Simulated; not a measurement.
The gradient vanishes at this geometry of BH3 (point group D3h).

```xyz
4

B      0.0000     0.0000     0.0000
H     -1.1651    -0.0992    -0.2631
H      0.4480    -0.5633     0.9583
H      0.7172     0.6625    -0.6951
```
Charge 0, spin multiplicity 1.

Question: Is this stationary point a minimum or a saddle point for Hartree-Fock/cc-pVDZ, unrestricted? Give the evidence from the Hessian.

Answer: Minimum. Modes (cm⁻¹): 1213, 1275, 1275, 2649, 2777, 2777. No other multiplicity that converged ends lower. At this point <S²> = 0.00.
